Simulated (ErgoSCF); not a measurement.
# MgH2O2 (Mg(OH)2) at 3 levels

We compute a comparison of 3 runs (HF/STO-3G, HF/def2-SVP, PBE0/def2-SVP) of MgH2O2 (Mg(OH)2). 

The calculation is run with ErgoSCF 3.8.

## Step 1: The system as given

The species is MgH2O2 (5 atoms), meant as a singlet with charge 0. SMILES: `[OH][Mg][OH]`. The shape comes from GFN1-xTB, which is rough for such elements, and wasn't checked as a minimum.

Bond lengths: Mg1–O2 1.720 Å, Mg1–O4 1.721 Å, O2–H3 0.954 Å, O4–H5 0.954 Å. Angles: O2–Mg1–O4 152.7°, Mg1–O2–H3 137.7°, Mg1–O4–H5 137.5°.

## Step 2: The energy at HF/STO-3G (run 1)

File run.inp:

```
set_nthreads("env")
molecule_inline Angstrom
Mg    -0.126980    -0.061620     0.000990
O      0.054010     0.529590     1.606500
H     -0.444210     0.525320     2.420220
O      0.417910    -0.288620    -1.615100
H      0.099270    -0.704670    -2.412610
EOF
scf.max_number_of_iterations = 120
scf.use_diagonalization = 1
basis = "STO-3G"
scf.output_mulliken_pop = 1
tmpdir = "."
run "HF"
```

The basis set STO-3G is read from a file made from the Basis Set Exchange's data (not shown).

Command:

```
ergo run.inp
```

What it wrote:

```text
[...]
INSC SCF_general constructor, number of basis functions: 21
[...]
INSC Energy   1 =       -297.05772421551
[...]
INDE E_LUMO =          0.39480288520
[...]
INSC Energy  11 =       -345.96723684787  ( diff     -0.000000000001307 )
[...]
RESC CONVERGED after  11 iterations.
RESC FINAL ENERGY:       -345.96723684787
[...]
INSC SCF: dipole_moment_x [atomic units] =      -1.19333011
INSC SCF: dipole_moment_y [atomic units] =      -0.60280494
INSC SCF: dipole_moment_z [atomic units] =       0.01920164
[...]
```

Wall time 0.81 s (1 thread of Intel Xeon 6975P-C (Granite Rapids), shared host); peak memory 0.26 GiB.

## Step 3: A single-point energy at HF/def2-SVP (run 2)

File mol.xyz:

```xyz
5
H2MgO2
Mg    -0.126980    -0.061620     0.000990
O      0.054010     0.529590     1.606500
H     -0.444210     0.525320     2.420220
O      0.417910    -0.288620    -1.615100
H      0.099270    -0.704670    -2.412610
```

File input.ego:

```
set_nthreads(1)
molecule "mol.xyz"
tmpdir = "."
scf.output_mulliken_pop = 1
basis = "def2-SVP"
scf.use_diagonalization = 1
scf.max_number_of_iterations = 120
run "HF"
```

The basis set def2-SVP is read from a file made from the Basis Set Exchange's data (not shown).

Command:

```
ergo < input.ego
```

What it wrote:

```text
[...]
INSC SCF_general constructor, number of basis functions: 56
[...]
INSC Energy   1 =       -148.79281566653
[...]
INDE E_LUMO =          0.02425437595
[...]
INSC Energy  14 =       -350.37735855427  ( diff     -0.000000000000682 )
[...]
RESC CONVERGED after  14 iterations.
RESC FINAL ENERGY:       -350.37735855427
[...]
INSC SCF: dipole_moment_x [atomic units] =      -1.48300482
INSC SCF: dipole_moment_y [atomic units] =      -0.75087231
INSC SCF: dipole_moment_z [atomic units] =       0.02478860
[...]
```

Wall time 5.4 s (1 thread of Intel Xeon 6975P-C (Granite Rapids), shared host); peak memory 0.26 GiB.

## Step 4: The energy at PBE0/def2-SVP (run 3)

File molecule.xyz:

```xyz
5

Mg    -0.126980    -0.061620     0.000990
O      0.054010     0.529590     1.606500
H     -0.444210     0.525320     2.420220
O      0.417910    -0.288620    -1.615100
H      0.099270    -0.704670    -2.412610
```

File job.ego:

```
set_nthreads(1)
molecule "molecule.xyz"
XC.sparse_mode = 0
scf.output_mulliken_pop = 1
XC.angint = 41
scf.use_diagonalization = 1
XC.radint = 1e-11
scf.max_number_of_iterations = 120
tmpdir = "."
basis = "def2-SVP"
run "PBE0"
```

The basis set def2-SVP is read from a file made from the Basis Set Exchange's data (not shown).

Command:

```
ergo < job.ego
```

What it wrote:

```text
[...]
INDF Weighted mixed functional:
[...]
INSC Energy   1 =       -155.16507066776
[...]
INDE E_LUMO =         -0.04661813018
[...]
INSC Energy  16 =       -351.34207528405  ( diff     -0.000000000003183 )
[...]
RESC CONVERGED after  16 iterations.
RESC FINAL ENERGY:       -351.34207528405
[...]
INSC SCF: dipole_moment_x [atomic units] =      -1.27753477
INSC SCF: dipole_moment_y [atomic units] =      -0.64697348
INSC SCF: dipole_moment_z [atomic units] =       0.02137792
[...]
```

Wall time 8.7 s (1 thread of Intel Xeon 6975P-C (Granite Rapids), shared host); peak memory 0.26 GiB.

## Step 5: The series

```
run          level  integration grid  radint  energy (Eh)  dipole moment (D)  wall time
  1      HF/STO-3G                 –       –  -345.967237               3.40     0.81 s
  2    HF/def2-SVP                 –       –  -350.377359               4.23      5.4 s
  3  PBE0/def2-SVP             Turbo   1e-11  -351.342075               3.64      8.7 s
```

## Step 6: What came out

```
            quantity          value
 run 3: total energy  -351.34208 Eh
run 3: dipole moment         3.64 D
```

The dipole moment (its size) runs from 3.40 D (HF/STO-3G) to 4.23 D (HF/def2-SVP). In run 1 the basis is minimal, so the values are rough. All runs together took 15 s, the longest 8.7 s.
